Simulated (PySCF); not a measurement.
Species: C5H6O.
Structure used (GFN2-xTB), in Å, numbered top down from 1:
```
atom  x, y, z in Å
C1     2.8174    0.1080    0.2454
C2     1.6903    0.2622   -0.1249
C3     0.3164    0.4276   -0.5491
C4    -0.6397   -0.3616    0.3491
C5    -2.0712   -0.2073   -0.0701
O6    -2.4623    0.4474   -0.9938
H7     3.8105   -0.0162    0.5590
H8     0.0515    1.4880   -0.5205
H9     0.2109    0.0858   -1.5824
H10   -0.5521   -0.0337    1.3891
H11   -0.3932   -1.4273    0.3329
H12   -2.7773   -0.7734    0.5717
```

The closed-shell SCF was solved with PySCF and density fitting under several settings on one GFN2-xTB geometry (grid level 2 and gas phase unless stated).

```
                                 settings  basis functions  SCF cycles     E (Eh)  HOMO (eV)  LUMO (eV)  dipole (D)
                            PBE0/pcSseg-1              132          15  -268.9351      -7.52      -0.77        2.27
                           PBE0/def2-SVPD              171          14  -268.7807      -7.58      -0.94        2.29
wB97X/pcSseg-1, energy threshold 1e-07 Eh              132           9  -269.1845      -9.95       1.64        2.35
```

Problem. Estimate the row for these settings: HSE06/pcSseg-1, fitting basis def2-universal-jkfit, energy threshold 1e-11 Eh.

Solution. 
```tsv
settings	basis functions	SCF cycles	E (Eh)	HOMO (eV)	LUMO (eV)	dipole (D)
HSE06/pcSseg-1, fitting basis def2-universal-jkfit, energy threshold 1e-11 Eh	132	12	-268.9597	-7.13	-1.17	2.27
```

Problem. Over all rows, what range does the HOMO–LUMO gap span?

Solution. From 5.96 eV (HSE06/pcSseg-1, fitting basis def2-universal-jkfit, energy threshold 1e-11 Eh) to 11.59 eV (wB97X/pcSseg-1, energy threshold 1e-07 Eh). The functional of the narrowest has 25 % exact exchange at short range alone, that of the widest range-separated exact exchange.

Problem. Compare two rows with the functional PBE0: PBE0/pcSseg-1 and PBE0/def2-SVPD. Which energy is lower, and by how much?

Solution. PBE0/pcSseg-1 (132 functions) lies 0.1544 Eh or 97 kcal/mol below PBE0/def2-SVPD (171 functions). The smaller set gives the lower energy; the two sets aren't nested, so the variational bound doesn't order them by size.

Cycle counts include a coarse-grid stage where the run had one.

One conformer stands for the species.

Wall time of the runs with 12 atoms in the input: wB97X/pcSseg-1 NMR shielding, 11 s; PBE0/pcSseg-1 NMR shielding, 14 s; HSE06/pcSseg-1 NMR shielding, 16 s; TDDFT PBE0/def2-SVPD, 17 s. They ran on one thread of AMD EPYC 7B13. This isn't a like-for-like benchmark. The hosts were shared, so the times are rough.
